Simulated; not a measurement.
Saddle point of C3H4OS, singlet (C₃H₄OS (C=CC(O)=S) → C₃H₄OS (C=CC(=O)S); bonds formed: H1–S6; bonds broken: H1–O2), PBE0-D4/def2-TZVP structure:

H1  (-0.665, -2.220, 0.971)
O2  (-1.499, -1.191, 0.738)
C3  (-0.403, -0.698, 0.342)
C4  (-0.337, 0.657, -0.185)
C5  (0.793, 1.211, -0.611)
S6  (0.852, -1.832, 0.534)
H7  (-1.283, 1.188, -0.207)
H8  (1.728, 0.663, -0.581)
H9  (0.814, 2.222, -1.000)
(Å)

Energies are electronic, without zero-point energy. Barriers and step energies count from the start structure reached by relaxing down the imaginary mode; all methods use the PBE0-D4 structures, on which another method's saddle can fall below an end. Basis: def2-TZVPP, with def2-QZVPP for the basis limit; cores frozen in the correlated methods. B3LYP uses VWN-RPA correlation. Extrapolation: Hartree–Fock as exp(−7.88 √X), correlation as X^−2.97.

| method | barrier (eV) | step energy (eV) |
| --- | --- | --- |
| SPW92 | 0.931 | 0.048 |
| PBE-D4 | 1.009 | -0.064 |
| BLYP-D4 | 1.107 | -0.104 |
| r2SCAN-D4 | 1.137 | -0.060 |
| B97M-V | 1.251 | -0.057 |
| PBE0-D4 | 1.195 | -0.034 |
| B3LYP-D4 | 1.251 | -0.071 |
| r2SCAN0-D4 | 1.273 | -0.028 |
| BHLYP-D4 | 1.462 | -0.052 |
| CAM-B3LYP-D4 | ? | -0.064 |
| wB97X-V | ? | -0.091 |
| wB97M-V | ? | -0.034 |
| B2PLYP | 1.238 | -0.055 |
| PBE-QIDH | 1.263 | -0.019 |
| RPA on PBE | 1.211 | -0.080 |
| HF | 1.769 | -0.105 |
| MP2 | 1.205 | -0.025 |
| CCSD | 1.380 | -0.071 |
| CCSD(T) | 1.274 | -0.053 |

(1) Fill in the withheld barriers. (To be estimated.)

The T1 diagnostic stays at or below 0.021. The restricted Hartree–Fock reference is unstable towards an unrestricted one at one or more of these structures.

Answers

(1) By the calculation: CAM-B3LYP-D4 1.291; wB97X-V 1.276; wB97M-V 1.280 eV. Each is the energy of the saddle less that of the start structure, by the same method.

For comparison, the barrier by CCSD(T) at an estimated basis limit (MP2 extrapolated from triple and quadruple zeta, plus CCSD(T) − MP2 in triple zeta) is 1.272 eV.

For scale, one of the runs: CCSD(T)/def2-TZVPP, 222 basis functions, launched by `dft run in.yaml --threads 4 --pin off --events-out ev --progress --plain --max-ram 9574MiB`. Hardware: 4 CPU threads of an Arm Neoverse V1, shared host. Wall time 86 s; peak host memory 3.6 GiB.
